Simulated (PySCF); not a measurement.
Do core-level shifts follow atomic charges?

Species: C₃H₃O₂S (charge -1).
SMILES with atom numbers: `[CH:1]#[C:2][CH2:3][S@@:4](=[O:5])[O-:6]`

Binding energies: delta-SCF UKS SCAN, pcX-2 on the ionised atom, pcseg-1 elsewhere, spin-free X2C (PySCF 2.14.0). Charges: PBE0/pcSseg-1 ground-state density, for the ionised atom.

```json
{"atom": "C1", "environment": "terminal alkyne carbon", "C 1s (eV)": "285.51", "Mulliken (e)": "-0.454", "IAO (e)": "-0.353", "Hirshfeld (e)": "-0.207", "ESP (e)": "-0.591"}
{"atom": "C3", "environment": "sp3 carbon bound to sulfur", "C 1s (eV)": "286.09", "Mulliken (e)": "-0.408", "IAO (e)": "-0.484", "Hirshfeld (e)": "-0.140", "ESP (e)": "-0.421"}
{"atom": "C2", "environment": "alkyne carbon", "C 1s (eV)": "286.32", "Mulliken (e)": "+0.215", "IAO (e)": "+0.001", "Hirshfeld (e)": "-0.066", "ESP (e)": "+0.127"}
```

**Question.** Give the correlation coefficient and slope of binding energy on charge for each scheme.

**Answer.** Hirshfeld: r = 0.96, slope 5.7 eV per e; ESP: r = 0.86, slope 1.0 eV per e; Mulliken: r = 0.77, slope 0.9 eV per e; IAO: r = 0.52, slope 0.9 eV per e. Hirshfeld charges have the highest r, on only 3 points.

**Question.** The point-charge model writes a binding energy as kq + V + constant, with V the potential of the other atoms' charges at the site. What does it give with the Mulliken charges?

**Answer.** V = Σ 14.40 eV Å × q/r over all other atoms: +0.13 eV at C1, +1.11 eV at C3, -9.45 eV at C2. Fitting binding energy − V to q gives k = 16.3 eV per e and leaves an rms residual of 0.47 eV, against 0.22 eV for the fit on q alone. The model has no term for differences in relaxation between sites.

The species carries charge -1, so core ionisation leaves a neutral species. The basis sets have no added diffuse functions. Geometry: PBE0-D3(BJ)/def2-SVP, one conformer, isolated ion.

Shape of the structure used: `[CH:1]#[C:2][CH2:3][S@@:4](=[O:5])[O-:6]`: C2–C3–S4–O5 178°.

Of two timed runs behind this (inputs of 9 atoms), the shorter needed 8.5 s of wall time and the longer 41 s, on one thread (processor not recorded). Of these: PBE0/pcSseg-1 NMR shielding, 8.5 s.
